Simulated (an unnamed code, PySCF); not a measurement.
Molecule: sum formula SiNHF₃ (charge 0, doublet). It need not be the lowest isomer of its formula. 
Coordinates optimised at B3LYP-D3(BJ)/def2-TZVP (unnamed code):
```xyz
6

N      1.5498     0.3290    -0.7276
Si     0.0119     0.0097    -0.0115
F     -0.5048    -1.4378    -0.3748
F      0.0657     0.1545     1.5602
F     -1.0404     1.0457    -0.5537
H      2.2995    -0.2995    -0.4315
```
Charge 0, spin multiplicity 2.


Property: enthalpy of formation at 298 K (from the atomisation energy, B3LYP-D3(BJ)/def2-TZVP harmonic zero-point and thermal terms from PySCF, and the atoms' enthalpies of formation in the G2/97 table, which holds older values for B and Si; no spin-orbit terms, and no core term in the frozen-core levels), in eV. Cores are frozen in the correlated levels unless marked. Open shells are spin-unrestricted. Spin-orbit coupling is left out. No relativistic terms. The coupled-cluster limit lacks core correlation, which all-electron functionals hold. Basis-set limits of correlation are two-point, X^-3; Hartree-Fock from the larger set.

| level | program | enthalpy of formation at 298 K (eV) |
|---|---|---|
| revPBE-D4/def2-TZVPD | unnamed code + dftd4 | -10.29 |
| B97M-V/def2-TZVPD | unnamed code | -10.78 |
| BHLYP-D4/def2-TZVPD | unnamed code + dftd4 | -9.55 |
| HSE06-D3(BJ)/def2-TZVPD | unnamed code + dftd3 | -10.37 |

### Question
Predict the CCSD(T)/CBS(cc-pV(T+d)Z,cc-pV(Q+d)Z) result (unnamed code).

### Answer
-10.98 eV, so HSE06-D3(BJ)/def2-TZVPD differs from it by 0.61 eV.
